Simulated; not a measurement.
## Molecular dynamics of ClH$_{5}$N, charge +1

The input (input.yaml):

```yaml
crystal:
  periodic: [false, false, false]
  atoms:
    - { symbol: "N", position_ang: [-0.110484, -0.032208, -0.99449] }
    - { symbol: H, position_ang: [-0.46957, 0.879828, -1.311783] }
    - { symbol: H, position_ang: [-0.064741, -0.048275, 0.057147] }
    - { symbol: H, position_ang: [0.827069, -0.188678, -1.391408] }
    - { symbol: H, position_ang: [-0.744207, -0.777623, -1.318038] }
    - { symbol: Cl, position_ang: [-0.237937, -0.224013, 2.241729] }
    - { symbol: H, position_ang: [0.799869, 0.391071, 2.716844] }
total_charge: 1
magnetization:
  spin_polarized: true
basis:
  gaussian: { orbitals: def2-SVP }
hamiltonian:
  xc: b3lyp
md:
  timestep: 0.5
  n_steps: 150
  ensemble: nve
  temperature: 500.0
  initial_velocities: maxwell_boltzmann
  seed: 374600
```

Launched with:

```bash
$ dft run input.yaml --threads 1 --pin off --max-ram 2048MiB --backend cpu --events-out ev --progress --plain --runs-dir out
```

It starts from a relaxed structure.

Output, in part (one step line in 3, the closing report, with atoms numbered from 0):

```
md step     0: t =     0.00 fs  T =   500.0 K  F+E_penalty+E_count = -14083.08106903 eV  E_kin = 0.323150 eV  conserved = -14082.75791903 eV  (25 SCF iters)
md step     3: t =     1.50 fs  T =   425.8 K  F+E_penalty+E_count = -14083.03221506 eV  E_kin = 0.275173 eV  conserved = -14082.75704234 eV  (25 SCF iters)
md step     6: t =     3.00 fs  T =   345.7 K  F+E_penalty+E_count = -14082.97991405 eV  E_kin = 0.223414 eV  conserved = -14082.75650029 eV  (25 SCF iters)
md step     9: t =     4.50 fs  T =   362.9 K  F+E_penalty+E_count = -14082.99178075 eV  E_kin = 0.234527 eV  conserved = -14082.75725401 eV  (26 SCF iters)
md step    12: t =     6.00 fs  T =   351.6 K  F+E_penalty+E_count = -14082.98456665 eV  E_kin = 0.227215 eV  conserved = -14082.75735176 eV  (25 SCF iters)
md step    15: t =     7.50 fs  T =   311.8 K  F+E_penalty+E_count = -14082.95787755 eV  E_kin = 0.201536 eV  conserved = -14082.75634152 eV  (25 SCF iters)
md step    18: t =     9.00 fs  T =   382.7 K  F+E_penalty+E_count = -14083.00472090 eV  E_kin = 0.247320 eV  conserved = -14082.75740073 eV  (24 SCF iters)
md step    21: t =    10.50 fs  T =   406.7 K  F+E_penalty+E_count = -14083.02036129 eV  E_kin = 0.262877 eV  conserved = -14082.75748441 eV  (25 SCF iters)
md step    24: t =    12.00 fs  T =   346.3 K  F+E_penalty+E_count = -14082.98060763 eV  E_kin = 0.223783 eV  conserved = -14082.75682459 eV  (25 SCF iters)
md step    27: t =    13.50 fs  T =   316.3 K  F+E_penalty+E_count = -14082.96140766 eV  E_kin = 0.204455 eV  conserved = -14082.75695273 eV  (25 SCF iters)
md step    30: t =    15.00 fs  T =   298.2 K  F+E_penalty+E_count = -14082.95016828 eV  E_kin = 0.192731 eV  conserved = -14082.75743767 eV  (25 SCF iters)
md step    33: t =    16.50 fs  T =   228.9 K  F+E_penalty+E_count = -14082.90457992 eV  E_kin = 0.147932 eV  conserved = -14082.75664774 eV  (26 SCF iters)
md step    36: t =    18.00 fs  T =   230.9 K  F+E_penalty+E_count = -14082.90610394 eV  E_kin = 0.149253 eV  conserved = -14082.75685076 eV  (26 SCF iters)
md step    39: t =    19.50 fs  T =   276.2 K  F+E_penalty+E_count = -14082.93592465 eV  E_kin = 0.178518 eV  conserved = -14082.75740686 eV  (25 SCF iters)
md step    42: t =    21.00 fs  T =   268.8 K  F+E_penalty+E_count = -14082.93057883 eV  E_kin = 0.173703 eV  conserved = -14082.75687542 eV  (24 SCF iters)
md step    45: t =    22.50 fs  T =   285.1 K  F+E_penalty+E_count = -14082.94122903 eV  E_kin = 0.184286 eV  conserved = -14082.75694311 eV  (25 SCF iters)
md step    48: t =    24.00 fs  T =   315.3 K  F+E_penalty+E_count = -14082.96128168 eV  E_kin = 0.203768 eV  conserved = -14082.75751367 eV  (26 SCF iters)
md step    51: t =    25.50 fs  T =   266.6 K  F+E_penalty+E_count = -14082.92944247 eV  E_kin = 0.172289 eV  conserved = -14082.75715317 eV  (25 SCF iters)
md step    54: t =    27.00 fs  T =   214.8 K  F+E_penalty+E_count = -14082.89540225 eV  E_kin = 0.138833 eV  conserved = -14082.75656880 eV  (25 SCF iters)
md step    57: t =    28.50 fs  T =   244.1 K  F+E_penalty+E_count = -14082.91515306 eV  E_kin = 0.157750 eV  conserved = -14082.75740339 eV  (26 SCF iters)
md step    60: t =    30.00 fs  T =   239.0 K  F+E_penalty+E_count = -14082.91136699 eV  E_kin = 0.154464 eV  conserved = -14082.75690292 eV  (25 SCF iters)
md step    63: t =    31.50 fs  T =   258.8 K  F+E_penalty+E_count = -14082.92402678 eV  E_kin = 0.167284 eV  conserved = -14082.75674240 eV  (25 SCF iters)
md step    66: t =    33.00 fs  T =   332.3 K  F+E_penalty+E_count = -14082.97209177 eV  E_kin = 0.214759 eV  conserved = -14082.75733291 eV  (25 SCF iters)
md step    69: t =    34.50 fs  T =   352.3 K  F+E_penalty+E_count = -14082.98518113 eV  E_kin = 0.227679 eV  conserved = -14082.75750194 eV  (25 SCF iters)
md step    72: t =    36.00 fs  T =   304.1 K  F+E_penalty+E_count = -14082.95324609 eV  E_kin = 0.196521 eV  conserved = -14082.75672552 eV  (25 SCF iters)
md step    75: t =    37.50 fs  T =   306.5 K  F+E_penalty+E_count = -14082.95531157 eV  E_kin = 0.198059 eV  conserved = -14082.75725276 eV  (25 SCF iters)
md step    78: t =    39.00 fs  T =   288.5 K  F+E_penalty+E_count = -14082.94378690 eV  E_kin = 0.186481 eV  conserved = -14082.75730600 eV  (25 SCF iters)
md step    81: t =    40.50 fs  T =   238.1 K  F+E_penalty+E_count = -14082.91042070 eV  E_kin = 0.153853 eV  conserved = -14082.75656796 eV  (26 SCF iters)
md step    84: t =    42.00 fs  T =   273.6 K  F+E_penalty+E_count = -14082.93371634 eV  E_kin = 0.176823 eV  conserved = -14082.75689356 eV  (24 SCF iters)
md step    87: t =    43.50 fs  T =   340.6 K  F+E_penalty+E_count = -14082.97759383 eV  E_kin = 0.220109 eV  conserved = -14082.75748506 eV  (24 SCF iters)
md step    90: t =    45.00 fs  T =   337.6 K  F+E_penalty+E_count = -14082.97517637 eV  E_kin = 0.218160 eV  conserved = -14082.75701654 eV  (26 SCF iters)
md step    93: t =    46.50 fs  T =   342.0 K  F+E_penalty+E_count = -14082.97792920 eV  E_kin = 0.221010 eV  conserved = -14082.75691871 eV  (25 SCF iters)
md step    96: t =    48.00 fs  T =   362.7 K  F+E_penalty+E_count = -14082.99204729 eV  E_kin = 0.234417 eV  conserved = -14082.75763049 eV  (24 SCF iters)
md step    99: t =    49.50 fs  T =   294.0 K  F+E_penalty+E_count = -14082.94699771 eV  E_kin = 0.190020 eV  conserved = -14082.75697751 eV  (25 SCF iters)
md step   102: t =    51.00 fs  T =   239.7 K  F+E_penalty+E_count = -14082.91145203 eV  E_kin = 0.154889 eV  conserved = -14082.75656281 eV  (26 SCF iters)
md step   105: t =    52.50 fs  T =   275.8 K  F+E_penalty+E_count = -14082.93538555 eV  E_kin = 0.178218 eV  conserved = -14082.75716766 eV  (25 SCF iters)
md step   108: t =    54.00 fs  T =   300.6 K  F+E_penalty+E_count = -14082.95156700 eV  E_kin = 0.194291 eV  conserved = -14082.75727584 eV  (25 SCF iters)
md step   111: t =    55.50 fs  T =   301.1 K  F+E_penalty+E_count = -14082.95126216 eV  E_kin = 0.194595 eV  conserved = -14082.75666673 eV  (25 SCF iters)
md step   114: t =    57.00 fs  T =   358.1 K  F+E_penalty+E_count = -14082.98882240 eV  E_kin = 0.231448 eV  conserved = -14082.75737430 eV  (24 SCF iters)
md step   117: t =    58.50 fs  T =   366.9 K  F+E_penalty+E_count = -14082.99446320 eV  E_kin = 0.237124 eV  conserved = -14082.75733945 eV  (25 SCF iters)
md step   120: t =    60.00 fs  T =   315.6 K  F+E_penalty+E_count = -14082.96091031 eV  E_kin = 0.203981 eV  conserved = -14082.75692917 eV  (25 SCF iters)
md step   123: t =    61.50 fs  T =   285.4 K  F+E_penalty+E_count = -14082.94127593 eV  E_kin = 0.184451 eV  conserved = -14082.75682470 eV  (26 SCF iters)
md step   126: t =    63.00 fs  T =   297.5 K  F+E_penalty+E_count = -14082.94943272 eV  E_kin = 0.192288 eV  conserved = -14082.75714445 eV  (25 SCF iters)
md step   129: t =    64.50 fs  T =   308.7 K  F+E_penalty+E_count = -14082.95646489 eV  E_kin = 0.199543 eV  conserved = -14082.75692145 eV  (25 SCF iters)
md step   132: t =    66.00 fs  T =   346.8 K  F+E_penalty+E_count = -14082.98115554 eV  E_kin = 0.224137 eV  conserved = -14082.75701881 eV  (25 SCF iters)
md step   135: t =    67.50 fs  T =   394.3 K  F+E_penalty+E_count = -14083.01207549 eV  E_kin = 0.254842 eV  conserved = -14082.75723390 eV  (25 SCF iters)
md step   138: t =    69.00 fs  T =   412.2 K  F+E_penalty+E_count = -14083.02352165 eV  E_kin = 0.266437 eV  conserved = -14082.75708469 eV  (24 SCF iters)
md step   141: t =    70.50 fs  T =   417.1 K  F+E_penalty+E_count = -14083.02680628 eV  E_kin = 0.269575 eV  conserved = -14082.75723141 eV  (24 SCF iters)
md step   144: t =    72.00 fs  T =   391.2 K  F+E_penalty+E_count = -14083.00997076 eV  E_kin = 0.252821 eV  conserved = -14082.75714979 eV  (25 SCF iters)
md step   147: t =    73.50 fs  T =   352.6 K  F+E_penalty+E_count = -14082.98470812 eV  E_kin = 0.227861 eV  conserved = -14082.75684746 eV  (26 SCF iters)
md step   150: t =    75.00 fs  T =   358.5 K  F+E_penalty+E_count = -14082.98865123 eV  E_kin = 0.231727 eV  conserved = -14082.75692472 eV  (25 SCF iters)
Total energy: -14082.98884327 eV, -517.5402941977 hartree
Atom 0 at    -0.153079    -0.034639    -0.948711 Å, force    -0.656295     2.512524    -0.256460 eV/Å
Atom 1 at     0.513938     0.683584    -1.297903 Å, force     0.155338    -0.561437     0.246571 eV/Å
Atom 2 at    -0.327011     0.124852     0.068893 Å, force     0.358476    -0.379667     0.335299 eV/Å
Atom 3 at     0.130191    -0.970121    -1.155913 Å, force     0.465057    -1.243511    -0.228140 eV/Å
Atom 4 at    -1.030092     0.206216    -1.425803 Å, force    -0.261482    -0.380642    -0.205134 eV/Å
Atom 5 at    -0.155232    -0.226499     2.221358 Å, force    -0.274163     0.169657     0.120647 eV/Å
Atom 6 at    -1.255337     0.333000     2.643762 Å, force     0.213068    -0.116924    -0.012784 eV/Å
Dipole moment:    -0.241243     0.249679    -1.574368 e Å
```

The run went to its last step. The conserved energy stayed within 0.23 meV per atom of its start (net change 0.14 meV per atom), so the integration is sound. A run of 0.075 ps of so small a system gives no equilibrium averages. Limits of this set-up: the dipole of an ion depends on the origin.

The same pairs are bonded in the first frame and the last. Pairs count as bonded within 1.25 times the sum of covalent radii (0.12 Å more for H–H).

Last frame:

```xyz
7
Properties=species:S:1:pos:R:3
N -0.153 -0.035 -0.949
H 0.514 0.684 -1.298
H -0.327 0.125 0.069
H 0.130 -0.970 -1.156
H -1.030 0.206 -1.426
Cl -0.155 -0.227 2.221
H -1.255 0.333 2.644
```

Time of the run: 3.7 min on 1 thread of Arm Neoverse V2, with other jobs on the host, peak memory 0.22 GiB.
